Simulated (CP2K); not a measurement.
**AlHF2 (SMILES [F][AlH][F]): PM6**

What is the energy difference between two shapes of AlHF2 at PM6? 

The results are computed with CP2K 2026.2.

2 further runs of the same task are left out: 2 set aside as unsound or not needed.

## Step 1: The structure to begin with

The species is AlHF2 (4 atoms), meant as a singlet with charge 0. SMILES: `[F][AlH][F]`. The shape comes from GFN2-xTB, which is rough for such elements, and wasn't checked as a minimum.

Bond lengths: F1–Al2 1.642 Å, Al2–F3 1.642 Å, Al2–H4 1.488 Å. Angles: F1–Al2–F3 121.0°, F1–Al2–H4 119.4°, F3–Al2–H4 119.5°.

## Step 2: A single-point energy at PM6

run.inp

```
&GLOBAL
   PROJECT_NAME run
   RUN_TYPE ENERGY
   PRINT_LEVEL MEDIUM
&END

&FORCE_EVAL
   METHOD QS
   &DFT
      &QS
         METHOD PM6
         EPS_DEFAULT 1.0E-10
         &SE
            &COULOMB
               CUTOFF [angstrom] 50
               RC_RANGE [angstrom] 0
            &END
            &EXCHANGE
               CUTOFF [angstrom] 50
               RC_RANGE [angstrom] 0
            &END
         &END
      &END
      &POISSON
         PERIODIC NONE
         POISSON_SOLVER ANALYTIC
      &END
      &SCF
         SCF_GUESS ATOMIC
         EPS_SCF 1.0E-07
         MAX_SCF 150
         ADDED_MOS 2
         &DIAGONALIZATION
            ALGORITHM STANDARD
         &END
         &MIXING
            METHOD DIRECT_P_MIXING
            ALPHA 0.4
         &END
      &END
      &PRINT
         &MOMENTS
            PERIODIC F
            REFERENCE COM
            MAX_MOMENT 1
         &END
         &MO ON
            ENERGIES T
            OCCUPATION_NUMBERS T
            NDIGITS 6
            &EACH
               QS_SCF 0
            &END
            ADD_LAST NUMERIC
         &END
         &HIRSHFELD OFF
         &END
      &END
   &END
   &SUBSYS
      &CELL
         ABC 12.4 11.9 12.4
         PERIODIC NONE
      &END
      &COORD
         UNIT bohr
         F      0.0094864    -1.8115293     2.4828734
         Al     0.0464495     0.0377567    -0.0091652
         F     -2.2853781     0.0106392    -2.0567212
         H      2.2294422     1.7631334    -0.4169870
      &END
      &TOPOLOGY
         &CENTER_COORDINATES
         &END
      &END
   &END
&END
```

The run is started by

```sh
$ OMP_NUM_THREADS=1 cp2k.psmp -i run.inp > run.out 2>&1
```

Output:

```text
CP2K| version string:                                       CP2K version 2026.2
[...]
 GLOBAL| Method name                                                        CP2K
[...]
 GLOBAL| Run type                                                         ENERGY
[...]
                             - Atoms:                                          4
[...]
                             - Spherical basis functions:                     18
[...]
 Number of electrons:                                                         18
[...]
     1 P_Mix/Diag. 0.40E+00    0.0     0.79438455       -34.5114819850 -3.45E+01
[...]
    18 DIIS/Diag.  0.53E-07    0.0     0.00000005       -37.1221017999 -1.78E-13
  *** SCF run converged in    18 steps ***
  Core-core repulsion energy [eV]:                            595.41195136458214
  Core Hamiltonian energy [eV]:                             -1725.36921096924834
  Two-electron integral energy [eV]:                          239.62699593264841
  Electronic energy [eV]:                                   -1605.55571300292422
  Total energy [eV]:                                        -1010.14376163834197
  Atomic reference energy [eV]:                              1002.96881548131807
  Heat of formation [kcal/mol]:                              -165.45820215457067
[...]
 SE_DIPOLE| Moment [Debye]         -1.52466300      -1.21096687       0.28801293
 SE_DIPOLE| Derivative [a.u.]       0.00000000       0.00000000       0.00000000
 ENERGY| Total FORCE_EVAL ( QS ) energy [hartree]            -37.122101799867060
[...]
```

Wall time 0.26 s (1 thread of Arm Neoverse V1, shared host).

## Step 3: The distorted shape

calc.inp

```
&GLOBAL
   PROJECT_NAME calc
   RUN_TYPE ENERGY
   PRINT_LEVEL MEDIUM
&END GLOBAL

&FORCE_EVAL
   METHOD QUICKSTEP
   &DFT
      &QS
         METHOD PM6
         EPS_DEFAULT 1.0E-10
         &SE
            &COULOMB
               CUTOFF [angstrom] 50
               RC_RANGE [angstrom] 0
            &END COULOMB
            &EXCHANGE
               CUTOFF [angstrom] 50
               RC_RANGE [angstrom] 0
            &END EXCHANGE
         &END SE
      &END QS
      &POISSON
         PERIODIC NONE
         POISSON_SOLVER ANALYTIC
      &END POISSON
      &SCF
         SCF_GUESS ATOMIC
         EPS_SCF 1.0E-07
         MAX_SCF 150
         ADDED_MOS 2
         &DIAGONALIZATION
            ALGORITHM STANDARD
         &END DIAGONALIZATION
         &MIXING
            METHOD DIRECT_P_MIXING
            ALPHA 0.4
         &END MIXING
      &END SCF
      ! extra output
      &PRINT
         &MOMENTS
            PERIODIC F
            REFERENCE COM
            MAX_MOMENT 1
         &END MOMENTS
         &MO ON
            ENERGIES T
            OCCUPATION_NUMBERS T
            NDIGITS 6
            &EACH
               QS_SCF 0
            &END EACH
            ADD_LAST NUMERIC
         &END MO
         &HIRSHFELD OFF
         &END HIRSHFELD
      &END PRINT
   &END DFT
   &SUBSYS
      &CELL
         ABC 12.3 11.9 12.4
         PERIODIC NONE
      &END CELL
      &COORD
         UNIT bohr
         F     -0.0774561    -1.6166475     2.4002999
         Al     0.1141489     0.1342008     0.0293437
         F     -2.2624746    -0.0147040    -2.0820190
         H      2.1636363     1.9481149    -0.3649231
      &END COORD
      &TOPOLOGY
         &CENTER_COORDINATES
         &END CENTER_COORDINATES
      &END TOPOLOGY
   &END SUBSYS
&END FORCE_EVAL
```

The run is started by

```sh
$ OMP_NUM_THREADS=1 cp2k.psmp -i calc.inp > calc.out 2>&1
```

Output:

```text
CP2K| version string:                                       CP2K version 2026.2
[...]
 GLOBAL| Method name                                                        CP2K
[...]
 GLOBAL| Run type                                                         ENERGY
[...]
                             - Atoms:                                          4
[...]
                             - Spherical basis functions:                     18
[...]
 Number of electrons:                                                         18
[...]
     1 P_Mix/Diag. 0.40E+00    0.0     0.79115203       -34.4562650963 -3.45E+01
[...]
    17 DIIS/Diag.  0.47E-07    0.0     0.00000006       -37.1158752552 -3.98E-13
  *** SCF run converged in    17 steps ***
  Core-core repulsion energy [eV]:                            605.05769724891127
  Core Hamiltonian energy [eV]:                             -1726.04929963702966
  Two-electron integral energy [eV]:                          222.03454729566377
  Electronic energy [eV]:                                   -1615.03202598919779
  Total energy [eV]:                                        -1009.97432874028675
  Atomic reference energy [eV]:                              1002.96881548131807
  Heat of formation [kcal/mol]:                              -161.55098639510300
[...]
 SE_DIPOLE| Moment [Debye]         -1.99091619      -1.03476348      -0.25768668
 SE_DIPOLE| Derivative [a.u.]       0.00000000       0.00000000       0.00000000
 ENERGY| Total FORCE_EVAL ( QS ) energy [hartree]            -37.115875255162521
[...]
```

Run time: 0.26 s. Hardware: 1 thread of Arm Neoverse V1, shared host.

## Step 4: Summary of results

Level: PM6.

```
                              quantity            value
             first shape: total energy     -37.12210 Eh
            first shape: dipole moment           1.97 D
              first shape: HOMO energy        -13.20 eV
              first shape: LUMO energy          1.09 eV
            first shape: HOMO–LUMO gap         14.29 eV
        first shape: heat of formation  -165.5 kcal/mol
         distorted shape: total energy     -37.11588 Eh
        distorted shape: dipole moment           2.26 D
          distorted shape: HOMO energy        -13.31 eV
          distorted shape: LUMO energy          1.20 eV
        distorted shape: HOMO–LUMO gap         14.51 eV
    distorted shape: heat of formation  -161.6 kcal/mol
energy change with the atoms displaced         0.169 eV
```

What this shows: With the atoms displaced the energy rises by 0.17 eV (16.3 kJ/mol). The first shape isn't relaxed at this level, so the change isn't measured from a minimum.
